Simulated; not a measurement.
**Cohesive energy of 1T (CdI2-type) ZrSe2 at several levels of theory**

No measured value is used here.

| level (code) | value (eV/atom) | cell (Å³/atom) |
|---|---|---|
| LDA | 6.17 | 23.43 |
| PBE | 5.17 | 28.63 |
| PBEsol | 5.61 | 24.64 |
| revPBE | 4.81 | 37.92 |
| rVV10 | 5.40 | 26.04 |
| LC-ωPBE | 4.97 | 27.06 |
| PBE0 | 5.05 | 28.03 |

Free atoms are spin-polarised, in the lowest state found; at levels without +SOC their spin–orbit coupling is left out.  LDA: LDA has no dispersion term either, though it tends to give short spacings of layers, chains or molecules. PBE, revPBE: for a layered or molecular solid the relaxed cell lies over 5 % above the published volume, where the minimum can be shallow. PBE, PBEsol, revPBE, LC-ωPBE, PBE0: the cell comes from a level without a dispersion term, which matters for the spacing of layers, chains or molecules. LC-ωPBE, PBE0: the free atom's electronic state is in doubt. Each level is taken at its own relaxed cell. Cutoffs and k meshes differ between the levels. The program's density-functional and Hartree–Fock values are scalar-relativistic unless marked +SOC, with PAW data made under PBE.

The program is a quantum-chemistry and plane-wave code.
